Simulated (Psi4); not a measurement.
# UPBE0/def2-SVPD run of CH5BN (SMILES B[N]C)

Aim: the vertical doublet–quartet gap of CH5BN at UPBE0/def2-SVPD, from 2 runs. 

The calculation is run with Psi4 1.11.

## (1) The system as given

CH5BN has 8 atoms, charge 0, and is taken as a doublet. As SMILES, `B[N]C`. The shape is that of a PBE0-D4/def2-TZVP optimisation.

Bond lengths: B1–N2 1.332 Å, N2–C3 1.390 Å, B1–H4 1.210 Å, B1–H5 1.203 Å, C3–H6 1.096 Å, C3–H7 1.096 Å, C3–H8 1.102 Å. Angles: B1–N2–C3 164.6°, N2–B1–H4 118.7°, N2–B1–H5 121.1°, N2–C3–H6 112.2°, N2–C3–H7 112.2°, N2–C3–H8 109.0°, H4–B1–H5 120.3°, H6–C3–H7 109.2°, H6–C3–H8 107.0°, H7–C3–H8 107.0°.

## (2) Energy and gradient at UPBE0/def2-SVPD

The input, ch5bn.xyz:

```xyz
8
CH5BN
B     -0.373900     1.096100    -0.965000
N      0.058500     0.275600    -0.008700
C      0.339600    -0.835900     0.776800
H     -1.007800     0.632300    -1.885400
H     -0.143000     2.276400    -0.921600
H     -0.096400    -0.755000     1.778600
H      1.416200    -1.018200     0.865300
H     -0.101000    -1.728600     0.304400
```

The input, calc.py:

```python
import psi4

psi4.set_memory(2200000000)
psi4.set_num_threads(1)
psi4.set_output_file('ch5bn.out', False)

with open('ch5bn.xyz') as f:
    atoms = ''.join(f.readlines()[2:])
molecule = psi4.geometry('0 2\n' + atoms + 'symmetry c1\nno_reorient\nno_com')

psi4.set_options({
    'basis': 'def2-SVPD',
    'reference': 'uks',
    'puream': True,
    'e_convergence': 1e-09,
    'd_convergence': 1e-08,
    'scf_type': 'pk',
    'dft_radial_points': 99,
    'dft_spherical_points': 590,
    'maxiter': 100,
})

energy_value = psi4.gradient('pbe0', molecule=molecule)
print('gradient / Eh bohr^-1')
print(energy_value.np.round(6))
for k, v in sorted(psi4.core.scalar_variables().items()):
    print(f'{k:45s} {v:18.10f}')
```

Command:

```console
$ python calc.py
```

ch5bn.out:

```text
[...]
  Running in c1 symmetry.
[...]
  Nuclear repulsion =   63.858645311702894
[...]
  Multiplicity = 2
[...]
  Nalpha       = 12
  Nbeta        = 11
[...]
    Number of basis functions: 100
[...]
   @UKS iter   1:  -120.23809449765453   -4.50719e-01   5.84201e-03 ADIIS/DIIS
[...]
   @UKS iter  14:  -120.43292228088592   -2.89901e-12   2.99916e-09 DIIS
[...]
   @S^2 Observed:                7.591967746E-01
[...]
  @UKS Final Energy:  -120.43292228088592
   => Energetics <=
    Nuclear Repulsion Energy =             63.8586453117028938
    One-Electron Energy =                -287.2697989195976334
    Two-Electron Energy =                 116.6730150320627359
    DFT Exchange-Correlation Energy =     -13.6947837050539203
    Empirical Dispersion Energy =           0.0000000000000000
    VV10 Nonlocal Energy =                  0.0000000000000000
    Total Energy =                       -120.4329222808859186
  UHF NO Occupations:
  HONO-2 :   10  A 1.9985709
  HONO-1 :   11  A 1.9982564
[...]
 Multipole Moments:
 ------------------------------------------------------------------------------------
     Multipole            Electronic (a.u.)      Nuclear  (a.u.)        Total (a.u.)
 ------------------------------------------------------------------------------------
 L = 1.  Multiply by 2.5417464519 to convert [e a0] to [Debye]
 Dipole X            :         -1.0453171            1.2200072            0.1746901
 Dipole Y            :         -4.0480940            3.4037747           -0.6443193
 Dipole Z            :          0.6333023           -0.1583590            0.4749433
 Magnitude           :                                                    0.8192894
[...]
  -Total Gradient:
     Atom            X                  Y                   Z
    ------   -----------------  -----------------  -----------------
       1       -0.000630057142     0.000596647905    -0.001235563945
       2       -0.000492669469     0.001492872468    -0.001191156340
       3        0.000669279030    -0.003217278401     0.001952305847
       4        0.002318074353     0.001324454303     0.003470339909
       5       -0.000656060834    -0.004636849838     0.000243682129
       6        0.001873615125    -0.000162151533    -0.004462501290
       7       -0.004749521328     0.000971874488    -0.000483193717
       8        0.001667381432     0.003628601019     0.001706679226
[...]
```

On the terminal:

```text
gradient / Eh bohr^-1
[[-0.00063   0.000597 -0.001236]
 [-0.000493  0.001493 -0.001191]
 [ 0.000669 -0.003217  0.001952]
 [ 0.002318  0.001324  0.00347 ]
 [-0.000656 -0.004637  0.000244]
 [ 0.001874 -0.000162 -0.004463]
 [-0.00475   0.000972 -0.000483]
 [ 0.001667  0.003629  0.001707]]
CURRENT ENERGY                                   -120.4329222809
CURRENT REFERENCE ENERGY                         -120.4329222809
DD SOLVATION ENERGY                                 0.0000000000
DFT FUNCTIONAL TOTAL ENERGY                      -120.4329222809
DFT TOTAL ENERGY                                 -120.4329222809
DFT VV10 ENERGY                                     0.0000000000
DFT XC ENERGY                                     -13.6947837051
GRID ELECTRONS ALPHA                               12.0000001933
GRID ELECTRONS BETA                                11.0000002583
GRID ELECTRONS TOTAL                               23.0000004516
NUCLEAR REPULSION ENERGY                           63.8586453117
ONE-ELECTRON ENERGY                              -287.2697989196
PCM POLARIZATION ENERGY                             0.0000000000
PE ENERGY                                           0.0000000000
SCF ITERATION ENERGY                             -120.4329222809
SCF ITERATIONS                                     14.0000000000
SCF TOTAL ENERGY                                 -120.4329222809
TWO-ELECTRON ENERGY                               116.6730150321
XC GRID RADIAL POINTS                              99.0000000000
XC GRID SPHERICAL POINTS                          590.0000000000
XC GRID TOTAL POINTS                           447751.0000000000
```

It took 91 s on 1 thread of Intel Xeon Platinum 8175M at 2.50GHz (Skylake/Cascade Lake), shared host; peak memory 1 GiB.

## (3) The quartet, same level

The input, ch5bn.json:

```json
{
 "schema_name": "qcschema_input",
 "schema_version": 1,
 "molecule": {
  "schema_name": "qcschema_molecule",
  "schema_version": 2,
  "symbols": ["B", "N", "C", "H", "H", "H", "H", "H"],
  "geometry": [-0.7065686, 2.07132881, -1.82358571, 0.11054898, 0.52080852, -0.01644062, 0.64175099, -1.57962207, 1.46793925, -1.90446599, 1.19487383, -3.56288964, -0.27023084, 4.30177255, -1.7415716, -0.1821696, -1.42674322, 3.36106689, 2.67623014, -1.92411914, 1.63518002, -0.19086234, -3.26658058, 0.57523263],
  "molecular_charge": 0,
  "molecular_multiplicity": 4,
  "fix_symmetry": "c1",
  "fix_com": true,
  "fix_orientation": true
 },
 "driver": "gradient",
 "model": {
  "method": "pbe0",
  "basis": "def2-SVPD"
 },
 "keywords": {
  "reference": "uks",
  "puream": true,
  "e_convergence": 1e-09,
  "d_convergence": 1e-08,
  "scf_type": "pk",
  "dft_radial_points": 99,
  "dft_spherical_points": 590,
  "maxiter": 100
 }
}
```

Command:

```console
$ psi4 --qcschema ch5bn.json -n 1 --memory 2200MB
```

stdout:

```text
[...]
  Running in c1 symmetry.
[...]
  Nuclear repulsion =   63.858645296289914
[...]
  Multiplicity = 4
[...]
  Nalpha       = 13
  Nbeta        = 10
[...]
    Number of basis functions: 100
[...]
   @UKS iter   1:  -120.05875571825712   -2.71380e-01   5.07851e-03 DIIS/ADIIS
[...]
   @UKS iter  13:  -120.23852432120697   -7.75913e-12   6.58570e-09 DIIS
[...]
   @S^2 Observed:                3.762343888E+00
[...]
    Orbital Energies [Eh]
    ---------------------
    Alpha Occupied:
       1A    -14.497989     2A    -10.325368     3A     -6.744931
       4A     -0.994820     5A     -0.759266     6A     -0.585487
       7A     -0.541326     8A     -0.531470     9A     -0.427580
      10A     -0.404163    11A     -0.396804    12A     -0.285856
      13A     -0.092361
    Alpha Virtual:
      14A      0.003523    15A      0.049584    16A      0.079795
      17A      0.086386    18A      0.086810    19A      0.109403
      20A      0.114382    21A      0.139239    22A      0.140765
      23A      0.154249    24A      0.169105    25A      0.183389
[...]
  @UKS Final Energy:  -120.23852432120697
   => Energetics <=
    Nuclear Repulsion Energy =             63.8586452962899145
    One-Electron Energy =                -286.3950924294141487
    Two-Electron Energy =                 115.9801892170486184
    DFT Exchange-Correlation Energy =     -13.6822664051313581
    Empirical Dispersion Energy =           0.0000000000000000
    VV10 Nonlocal Energy =                  0.0000000000000000
    Total Energy =                       -120.2385243212069668
  UHF NO Occupations:
  HONO-2 :   11  A 1.0000000
  HONO-1 :   12  A 1.0000000
[...]
 Multipole Moments:
 ------------------------------------------------------------------------------------
     Multipole            Electronic (a.u.)      Nuclear  (a.u.)        Total (a.u.)
 ------------------------------------------------------------------------------------
 L = 1.  Multiply by 2.5417464519 to convert [e a0] to [Debye]
 Dipole X            :         -0.6904923            1.2200072            0.5295148
 Dipole Y            :         -4.8214639            3.4037747           -1.4176892
 Dipole Z            :          1.4487215           -0.1583591            1.2903624
 Magnitude           :                                                    1.9887845
[...]
  -Total Gradient:
     Atom            X                  Y                   Z
    ------   -----------------  -----------------  -----------------
       1        0.044205374706    -0.087283141705     0.098842957197
       2       -0.053628336995     0.105468755880    -0.119783735344
       3        0.013630330821    -0.009316401630     0.025139665402
       4        0.003247559320     0.000285069220     0.005314343109
       5        0.000376576402    -0.005606569203     0.002253242256
       6        0.001228927237    -0.004452231842    -0.009687047406
       7       -0.010113761089    -0.002474456374    -0.002871741490
       8        0.001053500911     0.003377398281     0.000793052031
[...]
```

The result, in JSON:

```text
{
 "driver": "gradient",
 "model": {
  "method": "pbe0",
  "basis": "def2-SVPD"
 },
 "success": true,
 "return_result": [0.044205374705947806, -0.08728314170483142, 0.09884295719704281, -0.05362833699473245, 0.10546875588002572, -0.11978373534408829, 0.013630330820759505, -0.009316401629513457, 0.025139665401981856, 0.0032475593204435577, 0.00028506921991201806, 0.005314343108821895, 0.00037657640155672883, -0.005606569202713213, 0.0022532422559442197, 0.0012289272370424181, -0.00445223184226461, -0.00968704740642884, -0.010113761088663659, -0.0024744563739483028, -0.0028717414899730037, 0.0010535009112218469, 0.0033773982807566993, 0.0007930520313739337],
 "properties": {
  "calcinfo_nbasis": 100,
  "calcinfo_nmo": 100,
  "calcinfo_nalpha": 13,
  "calcinfo_nbeta": 10,
  "calcinfo_natom": 8,
  "nuclear_repulsion_energy": 63.858645296289914,
  "return_energy": -120.23852432120697,
  "return_gradient": [0.044205374705947806, -0.08728314170483142, 0.09884295719704281, -0.05362833699473245, 0.10546875588002572, -0.11978373534408829, 0.013630330820759505, -0.009316401629513457, 0.025139665401981856, 0.0032475593204435577, 0.00028506921991201806, 0.005314343108821895, 0.00037657640155672883, -0.005606569202713213, 0.0022532422559442197, 0.0012289272370424181, -0.00445223184226461, -0.00968704740642884, -0.010113761088663659, -0.0024744563739483028, -0.0028717414899730037, 0.0010535009112218469, 0.0033773982807566993, 0.0007930520313739337],
  "scf_one_electron_energy": -286.39509242941415,
  "scf_two_electron_energy": 115.98018921704862,
  "scf_xc_energy": -13.682266405131358,
  "scf_dipole_moment": [0.5295148471190113, -1.4176892176803402, 1.2903624245951826],
  "scf_total_energy": -120.23852432120697,
  "scf_total_gradient": [0.044205374705947806, -0.08728314170483142, 0.09884295719704281, -0.05362833699473245, 0.10546875588002572, -0.11978373534408829, 0.013630330820759505, -0.009316401629513457, 0.025139665401981856, 0.0032475593204435577, 0.00028506921991201806, 0.005314343108821895, 0.00037657640155672883, -0.005606569202713213, 0.0022532422559442197, 0.0012289272370424181, -0.00445223184226461, -0.00968704740642884, -0.010113761088663659, -0.0024744563739483028, -0.0028717414899730037, 0.0010535009112218469, 0.0033773982807566993, 0.0007930520313739337],
  "scf_iterations": 13
 }
}
```

Run time: 73 s. Hardware: 1 thread of Intel Xeon Platinum 8175M at 2.50GHz (Skylake/Cascade Lake), shared host; peak memory 1 GiB.

## (4) Outcome

At UPBE0/def2-SVPD:

```
                                        quantity          value
                           doublet: total energy  -120.43292 Eh
                          doublet: dipole moment         2.08 D
     doublet: HOMO energy (highest over α and β)       -7.15 eV
      doublet: LUMO energy (lowest over α and β)       -2.68 eV
                                   doublet: ⟨S²⟩          0.759
               doublet: largest force on an atom     0.251 eV/Å
                           quartet: total energy  -120.23852 Eh
                          quartet: dipole moment         5.05 D
     quartet: HOMO energy (highest over α and β)       -2.51 eV
                                   quartet: ⟨S²⟩          3.762
               quartet: largest force on an atom     8.658 eV/Å
vertical energy of the quartet above the doublet       5.290 eV
```

What this shows: At this shape the quartet lies 5.29 eV (510 kJ/mol) above the doublet. The largest force (doublet) is 0.25 eV/Å: the shape isn't a stationary point for this species at this level. With no_com the log's rotational constants are taken about the origin, not the centre of mass, so they aren't the molecule's.
